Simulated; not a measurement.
# C3H10O2: geometry at several levels, part 2 of 3

Wanted for C3H10O2: geometry at several levels.

Gaussian bases. Earlier steps stand in the parts before.

## (4) Relaxation, HF/6-31G*

input.yaml reads:

```yaml
crystal:
  periodic: [false, false, false]
  atoms:
    - { symbol: C, position_ang: [-1.90637892, -0.57696731, 0.32230403] }
    - { symbol: C, position_ang: [-1.2070424, 0.42588054, 1.22989783] }
    - { symbol: O, position_ang: [0.07506121, -0.03104388, 1.68121407] }
    - { symbol: C, position_ang: [1.63833658, 0.67295743, -1.33861799] }
    - { symbol: O, position_ang: [1.19733878, -0.55329205, -0.8108901] }
    - { symbol: H, position_ang: [-2.15509169, -1.51109423, 0.87065435] }
    - { symbol: H, position_ang: [-2.85636281, -0.16164105, -0.07179825] }
    - { symbol: H, position_ang: [-1.24107132, -0.83318527, -0.52680817] }
    - { symbol: H, position_ang: [-1.84724596, 0.69553126, 2.10293362] }
    - { symbol: H, position_ang: [-1.00270729, 1.36892755, 0.68171674] }
    - { symbol: H, position_ang: [-0.06456153, -0.87175409, 2.15772907] }
    - { symbol: H, position_ang: [0.86855146, 1.48626764, -1.29733171] }
    - { symbol: H, position_ang: [2.55842893, 1.06947879, -0.84004013] }
    - { symbol: H, position_ang: [1.88971065, 0.52340359, -2.41016786] }
    - { symbol: H, position_ang: [0.95778431, -0.39779894, 0.1345545] }
basis:
  gaussian: { orbitals: "6-31G*" }
hamiltonian:
  xc: hf
relax:
  f_tol: 0.004
  max_steps: 150
```

Started as:

```console
$ dft run input.yaml --threads 4 --pin off --max-ram 10240MiB --backend cpu --events-out ev --progress --plain --runs-dir out
```

Standard output:

```text
Warning: RAYON_NUM_THREADS=4 ignored (pool sized by the plan → 4); use --threads N
The last accepted step is kept in <dir> (removed where the run ends without a failure and the disk answers)
Engine: dft, aarch64-unknown-linux-gnu
Functional definition: HF
  exchange = exact_x
  correlation = 0
1111 factors; integrals over basis functions are off by at most 4.1e-4 eV
mean field evaluation 1: about -7319.5748 eV, gradient 3.8e1 eV
mean field evaluation 2: about -7319.6559 eV, gradient 3.9e1 eV
mean field evaluation 4: about -7322.8559 eV, gradient 4.0e0 eV
mean field evaluation 8: about -7322.8975 eV, gradient 1.1e-4 eV
mean field -7322.89749998 eV, -269.1115194862 hartree, gradient 1.2e-5 eV, S^2 0.000000; 0 other end points of the search recorded, 0 dependent functions left out
the calculation of the forces begins
reference -7322.89749998 eV, -269.1115194862 hartree; 22, 22 occupied and 73, 73 virtual orbitals, 1111 factors
relax step   1: F+E_penalty+E_count = -7322.89749998 eV  Δ(F+E_penalty+E_count) = +0.000e0 eV  max|allowed force component| = 1.707e0 eV/Å  Δτ_max = 0.0000 Å  (32 SCF iters, accepted)
these checks for a lower state are left out or cut short: starts, cluster_reference, orbital_swaps, neighbouring_geometries, increment
1111 factors; integrals over basis functions are off by at most 3.8e-4 eV
mean field evaluation 16: about -7323.1093 eV, gradient 8.0e-4 eV
mean field -7323.10929930 eV, -269.1193029675 hartree, gradient 2.4e-5 eV, S^2 0.000000; 0 other end points of the search recorded, 0 dependent functions left out
the calculation of the forces begins
reference -7323.10929930 eV, -269.1193029675 hartree; 22, 22 occupied and 73, 73 virtual orbitals, 1111 factors
relax step   2: F+E_penalty+E_count = -7323.10929930 eV  Δ(F+E_penalty+E_count) = -2.118e-1 eV  max|allowed force component| = 7.059e-1 eV/Å  Δτ_max = 0.1949 Å  (30 SCF iters, accepted)
these checks for a lower state are left out or cut short: starts, cluster_reference, orbital_swaps, neighbouring_geometries, increment
1111 factors; integrals over basis functions are off by at most 3.7e-4 eV
mean field -7323.13277331 eV, -269.1201656214 hartree, gradient 2.1e-5 eV, S^2 0.000000; 0 other end points of the search recorded, 0 dependent functions left out
the calculation of the forces begins
reference -7323.13277331 eV, -269.1201656214 hartree; 22, 22 occupied and 73, 73 virtual orbitals, 1111 factors
relax step   3: F+E_penalty+E_count = -7323.13277331 eV  Δ(F+E_penalty+E_count) = -2.347e-2 eV  max|allowed force component| = 1.649e-1 eV/Å  Δτ_max = 0.0705 Å  (31 SCF iters, accepted)
these checks for a lower state are left out or cut short: starts, cluster_reference, orbital_swaps, neighbouring_geometries, increment
1111 factors; integrals over basis functions are off by at most 3.6e-4 eV
mean field evaluation 32: about -7323.1347 eV, gradient 2.1e-5 eV
mean field -7323.13474438 eV, -269.1202380571 hartree, gradient 2.1e-5 eV, S^2 0.000000; 0 other end points of the search recorded, 0 dependent functions left out
the calculation of the forces begins
reference -7323.13474438 eV, -269.1202380571 hartree; 22, 22 occupied and 73, 73 virtual orbitals, 1111 factors
relax step   4: F+E_penalty+E_count = -7323.13474438 eV  Δ(F+E_penalty+E_count) = -1.971e-3 eV  max|allowed force component| = 8.370e-2 eV/Å  Δτ_max = 0.0292 Å  (31 SCF iters, accepted)
these checks for a lower state are left out or cut short: starts, cluster_reference, orbital_swaps, neighbouring_geometries, increment
1111 factors; integrals over basis functions are off by at most 3.6e-4 eV
mean field -7323.13589035 eV, -269.1202801705 hartree, gradient 2.0e-5 eV, S^2 0.000000; 0 other end points of the search recorded, 0 dependent functions left out
the calculation of the forces begins
reference -7323.13589035 eV, -269.1202801705 hartree; 22, 22 occupied and 73, 73 virtual orbitals, 1111 factors
relax step   5: F+E_penalty+E_count = -7323.13589035 eV  Δ(F+E_penalty+E_count) = -1.146e-3 eV  max|allowed force component| = 3.786e-2 eV/Å  Δτ_max = 0.0477 Å  (30 SCF iters, accepted)
these checks for a lower state are left out or cut short: starts, cluster_reference, orbital_swaps, neighbouring_geometries, increment
1111 factors; integrals over basis functions are off by at most 3.6e-4 eV
mean field -7323.13707543 eV, -269.1203237214 hartree, gradient 2.0e-5 eV, S^2 0.000000; 0 other end points of the search recorded, 0 dependent functions left out
the calculation of the forces begins
reference -7323.13707543 eV, -269.1203237214 hartree; 22, 22 occupied and 73, 73 virtual orbitals, 1111 factors
relax step   6: F+E_penalty+E_count = -7323.13707543 eV  Δ(F+E_penalty+E_count) = -1.185e-3 eV  max|allowed force component| = 6.043e-2 eV/Å  Δτ_max = 0.0748 Å  (30 SCF iters, accepted)
these checks for a lower state are left out or cut short: starts, cluster_reference, orbital_swaps, neighbouring_geometries, increment
1111 factors; integrals over basis functions are off by at most 3.6e-4 eV
mean field -7323.13781484 eV, -269.1203508943 hartree, gradient 2.0e-5 eV, S^2 0.000000; 0 other end points of the search recorded, 0 dependent functions left out
the calculation of the forces begins
reference -7323.13781484 eV, -269.1203508943 hartree; 22, 22 occupied and 73, 73 virtual orbitals, 1111 factors
relax step   7: F+E_penalty+E_count = -7323.13781484 eV  Δ(F+E_penalty+E_count) = -7.394e-4 eV  max|allowed force component| = 5.495e-2 eV/Å  Δτ_max = 0.0429 Å  (31 SCF iters, accepted)
these checks for a lower state are left out or cut short: starts, cluster_reference, orbital_swaps, neighbouring_geometries, increment
1111 factors; integrals over basis functions are off by at most 3.6e-4 eV
mean field -7323.13870618 eV, -269.1203836505 hartree, gradient 2.0e-5 eV, S^2 0.000000; 0 other end points of the search recorded, 0 dependent functions left out
the calculation of the forces begins
reference -7323.13870618 eV, -269.1203836505 hartree; 22, 22 occupied and 73, 73 virtual orbitals, 1111 factors
relax step   8: F+E_penalty+E_count = -7323.13870618 eV  Δ(F+E_penalty+E_count) = -8.913e-4 eV  max|allowed force component| = 6.229e-2 eV/Å  Δτ_max = 0.0877 Å  (30 SCF iters, accepted)
these checks for a lower state are left out or cut short: starts, cluster_reference, orbital_swaps, neighbouring_geometries, increment
1111 factors; integrals over basis functions are off by at most 3.6e-4 eV
mean field evaluation 64: about -7323.1391 eV, gradient 1.2e-4 eV
mean field -7323.13913626 eV, -269.1203994554 hartree, gradient 2.0e-5 eV, S^2 0.000000; 0 other end points of the search recorded, 0 dependent functions left out
the calculation of the forces begins
reference -7323.13913626 eV, -269.1203994554 hartree; 22, 22 occupied and 73, 73 virtual orbitals, 1111 factors
relax step   9: F+E_penalty+E_count = -7323.13913626 eV  Δ(F+E_penalty+E_count) = -4.301e-4 eV  max|allowed force component| = 7.276e-2 eV/Å  Δτ_max = 0.0475 Å  (31 SCF iters, accepted)
these checks for a lower state are left out or cut short: starts, cluster_reference, orbital_swaps, neighbouring_geometries, increment
1111 factors; integrals over basis functions are off by at most 3.7e-4 eV
mean field -7323.13943268 eV, -269.1204103490 hartree, gradient 2.0e-5 eV, S^2 0.000000; 0 other end points of the search recorded, 0 dependent functions left out
the calculation of the forces begins
reference -7323.13943268 eV, -269.1204103490 hartree; 22, 22 occupied and 73, 73 virtual orbitals, 1111 factors
relax step  10: F+E_penalty+E_count = -7323.13943268 eV  Δ(F+E_penalty+E_count) = -2.964e-4 eV  max|allowed force component| = 6.128e-2 eV/Å  Δτ_max = 0.0296 Å  (31 SCF iters, accepted)
these checks for a lower state are left out or cut short: starts, cluster_reference, orbital_swaps, neighbouring_geometries, increment
1111 factors; integrals over basis functions are off by at most 3.7e-4 eV
mean field -7323.13966122 eV, -269.1204187474 hartree, gradient 2.0e-5 eV, S^2 0.000000; 0 other end points of the search recorded, 0 dependent functions left out
the calculation of the forces begins
reference -7323.13966122 eV, -269.1204187474 hartree; 22, 22 occupied and 73, 73 virtual orbitals, 1111 factors
relax step  11: F+E_penalty+E_count = -7323.13966122 eV  Δ(F+E_penalty+E_count) = -2.285e-4 eV  max|allowed force component| = 4.819e-2 eV/Å  Δτ_max = 0.0335 Å  (31 SCF iters, accepted)
these checks for a lower state are left out or cut short: starts, cluster_reference, orbital_swaps, neighbouring_geometries, increment
1111 factors; integrals over basis functions are off by at most 3.7e-4 eV
mean field -7323.13980816 eV, -269.1204241474 hartree, gradient 2.0e-5 eV, S^2 0.000000; 0 other end points of the search recorded, 0 dependent functions left out
the calculation of the forces begins
reference -7323.13980816 eV, -269.1204241474 hartree; 22, 22 occupied and 73, 73 virtual orbitals, 1111 factors
relax step  12: F+E_penalty+E_count = -7323.13980816 eV  Δ(F+E_penalty+E_count) = -1.469e-4 eV  max|allowed force component| = 2.995e-2 eV/Å  Δτ_max = 0.0342 Å  (31 SCF iters, accepted)
these checks for a lower state are left out or cut short: starts, cluster_reference, orbital_swaps, neighbouring_geometries, increment
1111 factors; integrals over basis functions are off by at most 3.8e-4 eV
mean field -7323.13990193 eV, -269.1204275933 hartree, gradient 2.0e-5 eV, S^2 0.000000; 0 other end points of the search recorded, 0 dependent functions left out
the calculation of the forces begins
reference -7323.13990193 eV, -269.1204275933 hartree; 22, 22 occupied and 73, 73 virtual orbitals, 1111 factors
relax step  13: F+E_penalty+E_count = -7323.13990193 eV  Δ(F+E_penalty+E_count) = -9.377e-5 eV  max|allowed force component| = 2.079e-2 eV/Å  Δτ_max = 0.0400 Å  (31 SCF iters, accepted)
these checks for a lower state are left out or cut short: starts, cluster_reference, orbital_swaps, neighbouring_geometries, increment
1111 factors; integrals over basis functions are off by at most 3.8e-4 eV
mean field evaluation 96: about -7323.0435 eV, gradient 1.1e0 eV
mean field -7323.13994578 eV, -269.1204292048 hartree, gradient 2.0e-5 eV, S^2 0.000000; 0 other end points of the search recorded, 0 dependent functions left out
the calculation of the forces begins
reference -7323.13994578 eV, -269.1204292048 hartree; 22, 22 occupied and 73, 73 virtual orbitals, 1111 factors
relax step  14: F+E_penalty+E_count = -7323.13994578 eV  Δ(F+E_penalty+E_count) = -4.385e-5 eV  max|allowed force component| = 6.855e-3 eV/Å  Δτ_max = 0.0261 Å  (31 SCF iters, accepted)
these checks for a lower state are left out or cut short: starts, cluster_reference, orbital_swaps, neighbouring_geometries, increment
1111 factors; integrals over basis functions are off by at most 3.8e-4 eV
mean field -7323.13995692 eV, -269.1204296142 hartree, gradient 1.6e-5 eV, S^2 0.000000; 0 other end points of the search recorded, 0 dependent functions left out
the calculation of the forces begins
reference -7323.13995692 eV, -269.1204296142 hartree; 22, 22 occupied and 73, 73 virtual orbitals, 1111 factors
relax step  15: F+E_penalty+E_count = -7323.13995692 eV  Δ(F+E_penalty+E_count) = -1.114e-5 eV  max|allowed force component| = 5.111e-3 eV/Å  Δτ_max = 0.0165 Å  (24 SCF iters, accepted)
these checks for a lower state are left out or cut short: starts, cluster_reference, orbital_swaps, neighbouring_geometries, increment
1111 factors; integrals over basis functions are off by at most 3.8e-4 eV
mean field -7323.13996021 eV, -269.1204297352 hartree, gradient 2.2e-5 eV, S^2 0.000000; 0 other end points of the search recorded, 0 dependent functions left out
the calculation of the forces begins
reference -7323.13996021 eV, -269.1204297352 hartree; 22, 22 occupied and 73, 73 virtual orbitals, 1111 factors
relax step  16: F+E_penalty+E_count = -7323.13996021 eV  Δ(F+E_penalty+E_count) = -3.292e-6 eV  max|allowed force component| = 2.122e-3 eV/Å  Δτ_max = 0.0060 Å  (23 SCF iters, accepted)
1111 factors; integrals over basis functions are off by at most 3.8e-4 eV
mean field -7323.13996021 eV, -269.1204297352 hartree, gradient 2.2e-5 eV, S^2 0.000000; 1 other end points of the search recorded, 0 dependent functions left out
the calculation of the forces begins
reference -7323.13996021 eV, -269.1204297352 hartree; 22, 22 occupied and 73, 73 virtual orbitals, 1111 factors
Total energy: -7323.13996021 eV, -269.1204297352 hartree
Atom 0 at    -2.119673    -0.688487     0.493221 Å, force    -0.000701     0.000900    -0.000182 eV/Å
Atom 1 at    -1.406197     0.390165     1.292016 Å, force     0.000143    -0.001374     0.000259 eV/Å
Atom 2 at    -0.064472     0.051872     1.574938 Å, force     0.000198     0.001743    -0.000068 eV/Å
Atom 3 at     1.991611     0.731166    -1.457365 Å, force    -0.000070     0.001275     0.002122 eV/Å
Atom 4 at     1.182677    -0.332305    -1.055638 Å, force     0.000870     0.000705    -0.000109 eV/Å
Atom 5 at    -2.173494    -1.618198     1.054387 Å, force     0.000136    -0.000073     0.000156 eV/Å
Atom 6 at    -3.135615    -0.381712     0.263834 Å, force     0.000275    -0.000337     0.000186 eV/Å
Atom 7 at    -1.595474    -0.880050    -0.435544 Å, force     0.000160     0.000088    -0.000122 eV/Å
Atom 8 at    -1.935532     0.601079     2.217447 Å, force     0.000185    -0.000095    -0.000067 eV/Å
Atom 9 at    -1.359407     1.310917     0.726784 Å, force     0.000445    -0.000172    -0.000272 eV/Å
Atom 10 at    -0.039708    -0.724606     2.117996 Å, force    -0.000767    -0.000487     0.000135 eV/Å
Atom 11 at     1.472899     1.686673    -1.401685 Å, force     0.000778    -0.001494    -0.000103 eV/Å
Atom 12 at     2.900902     0.801843    -0.863664 Å, force    -0.001305    -0.000359    -0.000893 eV/Å
Atom 13 at     2.273215     0.559177    -2.488109 Å, force    -0.000392    -0.000168    -0.000442 eV/Å
Atom 14 at     0.913017    -0.201866    -0.153267 Å, force     0.000046    -0.000151    -0.000600 eV/Å
Dipole moment:    -0.305172     0.083622     0.413704 e Å
```

Wall time 9.7 s (4 threads of Arm Neoverse V2, shared host); peak memory 0.18 GiB.

The steps of the relaxation:

```
step  E - E(step 1) (eV)  largest force component (eV/Å)
   1              0.0000                          1.7072
   2             -0.2118                          0.7059
   3             -0.2353                          0.1649
   4             -0.2372                          0.0837
   5             -0.2384                          0.0379
   6             -0.2396                          0.0604
   7             -0.2403                          0.0549
   8             -0.2412                          0.0623
   9             -0.2416                          0.0728
  10             -0.2419                          0.0613
  11             -0.2422                          0.0482
  12             -0.2423                          0.0299
  13             -0.2424                          0.0208
  14             -0.2424                          0.0069
  15             -0.2425                          0.0051
  16             -0.2425                          0.0021
```

Step 1 is the start.

Before: Bond lengths: C1–C2 1.523 Å, C2–O3 1.434 Å, C4–O5 1.406 Å, C1–H6 1.111 Å, C1–H7 1.109 Å, C1–H8 1.109 Å, C2–H9 1.116 Å, C2–H10 1.110 Å, O3–H11 0.976 Å, C4–H12 1.121 Å, C4–H13 1.119 Å, C4–H14 1.111 Å, O5–H15 0.988 Å. Angles (14 of 20 angles, heavy atoms first): C1–C2–O3 112.9°, C1–C2–H9 111.2°, C1–C2–H10 110.5°, O3–C2–H9 110.1°, O3–C2–H10 105.2°, C2–C1–H6 111.2°, C2–C1–H7 111.0°, C2–C1–H8 109.5°, C2–O3–H11 107.5°, C4–O5–H15 107.3°, O5–C4–H12 113.8°, O5–C4–H13 113.6°, O5–C4–H14 108.4°, H9–C2–H10 106.7°.

After: Bond lengths: C1–C2 1.520 Å, C2–O3 1.412 Å, C4–O5 1.395 Å, C1–H6 1.087 Å, C1–H7 1.086 Å, C1–H8 1.084 Å, C2–H9 1.087 Å, C2–H10 1.081 Å, O3–H11 0.948 Å, C4–H12 1.089 Å, C4–H13 1.088 Å, C4–H14 1.082 Å, O5–H15 0.951 Å. Angles (14 of 20 angles, heavy atoms first): C1–C2–O3 112.4°, C1–C2–H9 110.9°, C1–C2–H10 110.5°, O3–C2–H9 109.8°, O3–C2–H10 105.5°, C2–C1–H6 111.0°, C2–C1–H7 110.5°, C2–C1–H8 110.4°, C2–O3–H11 109.6°, C4–O5–H15 109.5°, O5–C4–H12 112.2°, O5–C4–H13 112.1°, O5–C4–H14 107.7°, H9–C2–H10 107.5°.

(Continued in part 3 of 3.)
